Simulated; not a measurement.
Born–Oppenheimer molecular dynamics of CH6FN2P (11 atoms, charge 0, multiplicity 1). It starts from a relaxed structure.

The calculation used an electronic-structure code, RKS PBE-D4/6-31G.

| Property | Result |
| --- | --- |
| ensemble | NVT, Langevin thermostat |
| time step | 0.5 fs |
| steps asked | 250 |
| set temperature | 400 K |
| friction | 0.001 /fs |
| seed | 454481 |

Frames 2.5 fs apart, positions in Å.

Velocities at 30 fs (Å/ps):

```
N -1.21 -0.38 0.58
P -0.77 -2.47 -2.29
N -2.16 2.74 3.77
C -2.12 4.03 0.09
F 1.12 3.12 2.44
H 1.18 -10.29 0.02
H -11.67 -20.02 -7.78
H 5.43 0.97 -25.53
H -13.03 6.58 -13.03
H -1.05 2.53 13.78
H -1.52 0.66 4.61
```

```xyz
11
Properties=species:S:1:pos:R:3 time_fs=30 energy_less_start_eV=0.372 T=122
N -1.076 1.288 0.922
P -0.936 -0.462 1.242
N 0.618 -0.855 0.365
C 0.891 -0.612 -1.004
F 0.852 0.882 -1.369
H -1.205 2.018 1.620
H -0.749 1.604 0.041
H -1.647 -0.810 0.064
H 1.376 -0.735 0.960
H 0.164 -1.185 -1.596
H 1.869 -1.027 -1.193
11
Properties=species:S:1:pos:R:3 time_fs=32.5 energy_less_start_eV=0.254 T=208
N -1.079 1.286 0.925
P -0.938 -0.467 1.236
N 0.610 -0.848 0.372
C 0.883 -0.603 -1.002
F 0.855 0.888 -1.363
H -1.200 1.984 1.634
H -0.770 1.568 -0.008
H -1.649 -0.822 -0.011
H 1.407 -0.712 0.976
H 0.150 -1.161 -1.580
H 1.887 -1.015 -1.194
11
Properties=species:S:1:pos:R:3 time_fs=35 energy_less_start_eV=0.316 T=178
N -1.082 1.281 0.925
P -0.941 -0.472 1.228
N 0.605 -0.841 0.380
C 0.874 -0.594 -0.993
F 0.857 0.891 -1.357
H -1.189 1.954 1.670
H -0.796 1.552 -0.049
H -1.661 -0.853 -0.071
H 1.472 -0.694 1.017
H 0.111 -1.107 -1.596
H 1.911 -0.976 -1.216
11
Properties=species:S:1:pos:R:3 time_fs=37.5 energy_less_start_eV=0.184 T=274
N -1.083 1.274 0.921
P -0.946 -0.476 1.216
N 0.611 -0.832 0.390
C 0.867 -0.588 -0.981
F 0.859 0.893 -1.350
H -1.169 1.927 1.706
H -0.840 1.554 -0.022
H -1.662 -0.885 -0.084
H 1.449 -0.697 1.001
H 0.068 -1.030 -1.627
H 1.897 -0.911 -1.247
11
Properties=species:S:1:pos:R:3 time_fs=40 energy_less_start_eV=0.209 T=256
N -1.085 1.264 0.920
P -0.952 -0.479 1.202
N 0.624 -0.825 0.401
C 0.858 -0.582 -0.966
F 0.861 0.895 -1.343
H -1.138 1.892 1.710
H -0.873 1.594 0.006
H -1.647 -0.918 -0.042
H 1.397 -0.717 0.971
H 0.054 -0.945 -1.641
H 1.859 -0.846 -1.279
11
Properties=species:S:1:pos:R:3 time_fs=42.5 energy_less_start_eV=0.173 T=267
N -1.091 1.250 0.923
P -0.960 -0.481 1.188
N 0.633 -0.818 0.404
C 0.847 -0.572 -0.952
F 0.863 0.898 -1.335
H -1.107 1.867 1.712
H -0.884 1.670 -0.001
H -1.629 -0.951 0.019
H 1.445 -0.737 1.019
H 0.054 -0.880 -1.634
H 1.838 -0.826 -1.315
11
Properties=species:S:1:pos:R:3 time_fs=45 energy_less_start_eV=0.290 T=184
N -1.097 1.237 0.921
P -0.967 -0.482 1.175
N 0.643 -0.813 0.405
C 0.838 -0.557 -0.939
F 0.864 0.904 -1.326
H -1.073 1.859 1.736
H -0.896 1.731 0.024
H -1.635 -0.991 0.050
H 1.500 -0.756 1.062
H 0.038 -0.866 -1.612
H 1.835 -0.854 -1.343
11
Properties=species:S:1:pos:R:3 time_fs=47.5 energy_less_start_eV=0.181 T=251
N -1.103 1.230 0.917
P -0.973 -0.483 1.166
N 0.659 -0.810 0.410
C 0.835 -0.539 -0.931
F 0.864 0.913 -1.316
H -1.046 1.834 1.752
H -0.909 1.748 0.080
H -1.674 -1.041 0.026
H 1.466 -0.780 1.036
H -0.001 -0.892 -1.580
H 1.815 -0.905 -1.348
11
Properties=species:S:1:pos:R:3 time_fs=50 energy_less_start_eV=0.269 T=203
N -1.111 1.229 0.916
P -0.978 -0.484 1.158
N 0.673 -0.808 0.416
C 0.836 -0.525 -0.932
F 0.866 0.923 -1.305
H -1.027 1.779 1.752
H -0.907 1.752 0.093
H -1.720 -1.077 -0.017
H 1.433 -0.804 1.011
H -0.033 -0.930 -1.517
H 1.769 -0.960 -1.328
11
Properties=species:S:1:pos:R:3 time_fs=52.5 energy_less_start_eV=0.285 T=199
N -1.123 1.229 0.917
P -0.983 -0.488 1.150
N 0.676 -0.806 0.416
C 0.836 -0.515 -0.938
F 0.868 0.935 -1.294
H -1.016 1.733 1.778
H -0.892 1.752 0.051
H -1.745 -1.079 -0.040
H 1.495 -0.821 1.061
H -0.046 -0.955 -1.436
H 1.727 -1.006 -1.310
11
Properties=species:S:1:pos:R:3 time_fs=55 energy_less_start_eV=0.375 T=133
N -1.137 1.232 0.915
P -0.987 -0.493 1.141
N 0.678 -0.805 0.420
C 0.833 -0.509 -0.944
F 0.872 0.945 -1.282
H -1.014 1.718 1.819
H -0.883 1.717 0.034
H -1.735 -1.042 -0.032
H 1.525 -0.831 1.085
H -0.056 -0.957 -1.385
H 1.721 -1.034 -1.320
11
Properties=species:S:1:pos:R:3 time_fs=57.5 energy_less_start_eV=0.280 T=191
N -1.151 1.238 0.915
P -0.991 -0.500 1.133
N 0.683 -0.805 0.428
C 0.832 -0.508 -0.947
F 0.877 0.954 -1.271
H -1.026 1.714 1.815
H -0.873 1.665 0.056
H -1.701 -0.982 -0.019
H 1.468 -0.831 1.041
H -0.077 -0.937 -1.394
H 1.733 -1.030 -1.349
```

Of the whole run (125 fs, mean temperature of the second half 241 K): The mean temperature of the second half is 40 % below the set value. A run of 0.12 ps of so small a system gives no equilibrium averages. Limits of this set-up: no polarisation functions.

Time of the run: 16 min on 1 thread of Arm Neoverse N1 (shared host), peak memory 0.1 GiB.
